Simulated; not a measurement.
Molecule: C$_{7}$H$_{13}$, charge 0, multiplicity 2. It need not be the lowest isomer of its formula. SMILES: C[C]1CC[C@@H](C)C1
Structure (B3LYP-D3(BJ)/def2-TZVP minimum search):
```xyz
20

C     -2.5114    -0.3280    -0.5959
C     -1.1893    -0.3152     0.1557
C     -0.7538     1.0733     0.6528
C      0.7515     0.9315     0.9386
C      1.1983    -0.1637     0.0190
C      2.6133    -0.4201    -0.3390
C      0.0258    -0.7837    -0.6667
H     -2.7645    -1.3331    -0.9405
H     -2.4627     0.3231    -1.4730
H     -3.3310     0.0233     0.0351
H     -1.2727    -0.9742     1.0276
H     -1.3296     1.4118     1.5157
H     -0.9091     1.8022    -0.1491
H      0.9282     0.6623     1.9912
H      1.2996     1.8681     0.7795
H      3.2850    -0.2264     0.5021
H      2.9549     0.2255    -1.1647
H      2.7688    -1.4515    -0.6666
H     -0.0691    -0.4216    -1.7061
H      0.0958    -1.8748    -0.7387
```
Charge 0, spin multiplicity 2.


Wanted: enthalpy of formation at 298 K (from the atomisation energy, B3LYP-D3(BJ)/def2-TZVP harmonic zero-point and thermal terms from the program, and the atoms' enthalpies of formation in the G2/97 table; no spin-orbit terms, and no core term in the frozen-core levels), in eV. Valence correlation only, unless marked. UHF or UKS for open shells. Spin-orbit coupling is left out. Non-relativistic. The coupled-cluster limit lacks core correlation, which all-electron functionals hold. CBS(X,Y): correlation extrapolated as X^-3; Hartree-Fock from the larger set. [CCSD(T)-MP2]/basis is that difference in the basis named.

```csv
level,program,enthalpy of formation at 298 K (eV)
HF/STO-3G,unnamed code,4.46
B3LYP-D3(BJ)/def2-TZVPD,unnamed code + dftd3,0.39
```

Problem. What does RI-MP2/CBS(cc-pVTZ,cc-pVQZ)+[CCSD(T)-MP2]/cc-pVTZ give?

Solution. 0.57 eV, so B3LYP-D3(BJ)/def2-TZVPD differs from it by -0.18 eV.
